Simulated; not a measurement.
C3H5FO, SMILES `C=C(F)OC` at its PBE0-D4/def2-TZVP geometry, where that method's forces vanish. Charge 0, multiplicity 1.

```tsv
atom	x (Å)	y (Å)	z (Å)
C1	-1.4980	-0.1080	1.1726
C2	-0.2765	0.0741	0.7025
F3	0.4805	1.1015	1.1092
O4	0.3517	-0.7280	-0.1500
C5	1.0894	-0.0947	-1.1903
H6	-2.0919	-0.9288	0.8019
H7	-1.8849	0.5427	1.9415
H8	1.4705	-0.8987	-1.8160
H9	1.9213	0.4855	-0.7891
H10	0.4377	0.5545	-1.7824
```

Question: For each bond, give half the difference of the two atoms' forces along it (eV/Å; positive pushes the atoms apart) under PBE-D4, r2SCAN-D4, B3LYP-D4, ωB97M-V in def2-TZVPP. (Estimate.)

Answer: the program gave:
| bond | length (Å) | PBE-D4 | r2SCAN-D4 | B3LYP-D4 | ωB97M-V |
| --- | --- | --- | --- | --- | --- |
| C1–C2 | 1.321 | 0.24 | 0.08 | -0.10 | -0.20 |
| C1–H6 | 1.079 | -0.02 | -0.08 | -0.07 | -0.04 |
| C1–H7 | 1.079 | -0.01 | -0.09 | -0.08 | -0.05 |
| C2–F3 | 1.339 | 0.50 | 0.28 | 0.38 | 0.24 |
| C2–O4 | 1.328 | 0.17 | 0.05 | 0.11 | 0.23 |
| O4–C5 | 1.424 | 0.25 | 0.30 | 0.27 | 0.18 |
| C5–H8 | 1.088 | 0.07 | -0.07 | -0.13 | -0.09 |
| C5–H9 | 1.091 | 0.07 | -0.08 | -0.09 | -0.10 |
| C5–H10 | 1.094 | 0.09 | -0.06 | -0.07 | -0.10 |

B3LYP here is the variant with VWN-RPA as its local correlation; programs differ in this.

Wall-clock times of runs on this molecule (10 atoms): PBE-D4/def2-TZVPP single point, 1.9 s; PBE0-D4/def2-TZVPP single point, 1.9 s; r2SCAN-D4/def2-TZVPP single point, 2.9 s; B97M-V/def2-TZVPP single point, 4.7 s; PBE0-D4/def2-TZVP relaxation, 55 s; PBE0-D4/def2-TZVP vibrational analysis, 99 s. They ran on 4 threads of Intel Xeon Platinum 8259CL. The hosts were shared with other jobs. The program was a development build.
